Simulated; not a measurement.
Born–Oppenheimer molecular dynamics of BH4NO (7 atoms, charge 0, multiplicity 1). It starts from a relaxed structure.

These are results of RKS PBE-D4/STO-3G, not measurements.

```json
{"ensemble": "NVT, Langevin thermostat", "time step": "0.5 fs", "steps asked": "150", "set temperature": "300 K", "friction": "0.01 /fs", "seed": "854521"}
```

Frames 0.5 fs apart, positions in Å.

Velocities at 25 fs (Å/ps):

```
B 3.20 -6.57 4.31
O -1.53 6.49 0.88
H -1.26 0.54 -0.18
H -11.67 -7.74 -3.61
N 2.70 1.06 0.14
H 4.62 -19.58 -5.14
H -12.35 -7.79 0.55
```

```xyz
7
Properties=species:S:1:pos:R:3 time_fs=25 energy_less_start_eV=0.067 T=142
B -0.038 0.046 0.018
O 0.014 -0.177 1.371
H -0.953 -0.352 1.665
H 1.028 0.339 -0.526
N -1.216 -0.052 -0.762
H -2.186 -0.255 -0.460
H -1.162 0.140 -1.783
7
Properties=species:S:1:pos:R:3 time_fs=25.5 energy_less_start_eV=0.056 T=142
B -0.037 0.043 0.020
O 0.013 -0.174 1.371
H -0.954 -0.352 1.665
H 1.020 0.333 -0.527
N -1.215 -0.052 -0.762
H -2.184 -0.264 -0.462
H -1.168 0.137 -1.783
7
Properties=species:S:1:pos:R:3 time_fs=26 energy_less_start_eV=0.042 T=151
B -0.035 0.040 0.021
O 0.013 -0.171 1.372
H -0.955 -0.352 1.665
H 1.011 0.326 -0.527
N -1.214 -0.051 -0.762
H -2.184 -0.273 -0.463
H -1.175 0.134 -1.784
7
Properties=species:S:1:pos:R:3 time_fs=26.5 energy_less_start_eV=0.031 T=176
B -0.034 0.037 0.022
O 0.012 -0.168 1.373
H -0.958 -0.354 1.665
H 0.999 0.318 -0.526
N -1.212 -0.050 -0.762
H -2.185 -0.281 -0.463
H -1.183 0.131 -1.786
7
Properties=species:S:1:pos:R:3 time_fs=27 energy_less_start_eV=0.025 T=187
B -0.032 0.035 0.024
O 0.011 -0.164 1.373
H -0.960 -0.355 1.665
H 0.986 0.309 -0.525
N -1.210 -0.049 -0.763
H -2.184 -0.290 -0.463
H -1.190 0.128 -1.786
7
Properties=species:S:1:pos:R:3 time_fs=27.5 energy_less_start_eV=0.027 T=206
B -0.029 0.033 0.025
O 0.009 -0.160 1.374
H -0.962 -0.355 1.666
H 0.972 0.300 -0.523
N -1.209 -0.048 -0.763
H -2.182 -0.299 -0.462
H -1.198 0.125 -1.786
7
Properties=species:S:1:pos:R:3 time_fs=28 energy_less_start_eV=0.037 T=189
B -0.027 0.030 0.025
O 0.009 -0.157 1.374
H -0.963 -0.357 1.667
H 0.960 0.291 -0.522
N -1.207 -0.046 -0.764
H -2.179 -0.308 -0.459
H -1.206 0.122 -1.786
7
Properties=species:S:1:pos:R:3 time_fs=28.5 energy_less_start_eV=0.051 T=193
B -0.025 0.026 0.026
O 0.007 -0.153 1.375
H -0.963 -0.360 1.669
H 0.948 0.282 -0.522
N -1.205 -0.045 -0.765
H -2.176 -0.317 -0.456
H -1.212 0.119 -1.786
7
Properties=species:S:1:pos:R:3 time_fs=29 energy_less_start_eV=0.068 T=175
B -0.024 0.023 0.027
O 0.006 -0.150 1.376
H -0.962 -0.363 1.670
H 0.939 0.274 -0.522
N -1.204 -0.043 -0.765
H -2.171 -0.325 -0.451
H -1.219 0.116 -1.787
7
Properties=species:S:1:pos:R:3 time_fs=29.5 energy_less_start_eV=0.080 T=195
B -0.022 0.019 0.027
O 0.004 -0.147 1.377
H -0.962 -0.368 1.672
H 0.933 0.265 -0.524
N -1.202 -0.042 -0.765
H -2.165 -0.333 -0.445
H -1.226 0.113 -1.788
7
Properties=species:S:1:pos:R:3 time_fs=30 energy_less_start_eV=0.085 T=194
B -0.021 0.015 0.027
O 0.002 -0.143 1.378
H -0.960 -0.373 1.674
H 0.931 0.257 -0.529
N -1.200 -0.041 -0.766
H -2.158 -0.339 -0.438
H -1.233 0.110 -1.790
7
Properties=species:S:1:pos:R:3 time_fs=30.5 energy_less_start_eV=0.080 T=223
B -0.021 0.011 0.027
O 0.000 -0.139 1.379
H -0.958 -0.377 1.674
H 0.934 0.252 -0.536
N -1.199 -0.039 -0.766
H -2.149 -0.346 -0.432
H -1.240 0.109 -1.792
```

Of the whole run (75 fs, mean temperature of the second half 204 K): The mean temperature of the second half is 32 % below the set value. A run of 0.075 ps of so small a system gives no equilibrium averages. Limits of this set-up: minimal basis.

Time of the run: 100 s on 1 thread of Arm Neoverse V1 (shared host), peak memory 0.075 GiB.
